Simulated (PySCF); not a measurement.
Deprotonation sites of cyclopropanecarboxylic acid

Parent: cyclopropanecarboxylic acid, `O=C(O)C1CC1` (C4H6O2). Optimised structure (Å), atoms numbered from 1:
```
O     2.0222   -1.0048   -1.1103
C     1.2694   -0.3535   -0.4296
O     1.7129    0.5745    0.4389
C    -0.2039   -0.4794   -0.4520
C    -1.0785    0.7379   -0.2544
C    -1.0067   -0.2900    0.8150
H     2.6789    0.5786    0.3770
H    -0.5381   -1.2389   -1.1608
H    -1.9771    0.7971   -0.8734
H    -0.5714    1.6903   -0.0837
H    -0.4497   -0.0457    1.7224
H    -1.8541   -0.9645    0.9601
```

These are calculated values, ωB97X-D3(BJ)/ma-def2-TZVP in PySCF (grid level 2) at geometries from PBE0-D3(BJ)/ma-def2-SVP. ωB97X-D3(BJ) is ωB97X-V with D3(BJ) in place of VV10. Thermal corrections: PBE0-D3(BJ)/ma-def2-SVP frequencies, unscaled, ideal gas at 298.15 K and 1 bar, quasi-RRHO entropy.

```jsonl
{"site": "O3 (acid OH oxygen)", "product": "O=C([O-])C1CC1", "ΔH(acid) / kJ/mol": "1449", "ΔG(acid) / kJ/mol": "1417", "gas share": "> 99.9 %", "above best in toluene / kJ/mol": "0.0", "above best in acetonitrile / kJ/mol": "0.0"}
{"site": "C4 (carbon α to the carbonyl-type group)", "product": "O=C(O)[C-]1CC1", "ΔH(acid) / kJ/mol": "1609", "ΔG(acid) / kJ/mol": "1575", "gas share": "< 0.1 %", "above best in toluene / kJ/mol": "169.4", "above best in acetonitrile / kJ/mol": "177.4"}
{"site": "C5 (methylene carbon)", "product": "O=C(O)C1[CH-]C1", "ΔH(acid) / kJ/mol": "1674", "ΔG(acid) / kJ/mol": "1642", "gas share": "< 0.1 %", "above best in toluene / kJ/mol": "232.7", "above best in acetonitrile / kJ/mol": "236.7"}
```

ΔH and ΔG refer to AH → A⁻ + H⁺ in the gas phase. Shares are Boltzmann weights among the listed products; an error of 10 kJ/mol changes a ratio about 56-fold. Sites whose products fell apart, merged with another or lost in a GFN2-xTB screen aren't listed. Values in solvent are IEF-PCM free energies relative to the most favourable product.

Among these, O3 (acid OH oxygen) wins by 158 kJ/mol in gas-phase free energy over C4.

In toluene the product from O3 is solvated 140 kJ/mol more strongly than the parent (electrostatics only).

In acetonitrile the product from O3 is solvated 241 kJ/mol more strongly than the parent (electrostatics only).

Vertical detachment energies of the anions: `O=C(O)C1[CH-]C1` 1.57 eV.

Measured values (NIST Chemistry WebBook, evaluated or the median of agreeing entries): deprotonation enthalpy (ΔH) 1448 kJ/mol (computed 1449, difference 1); gas-phase acidity (ΔG) 1418 kJ/mol (computed 1417, difference -1). These are compared with the most favourable site that keeps the skeleton.

Hardware: 1 thread of Arm Neoverse V1, shared with other jobs. Command: `OMP_NUM_THREADS=1 python redox_run.py task.json out`. Structures, frequencies and single points: 22 min.
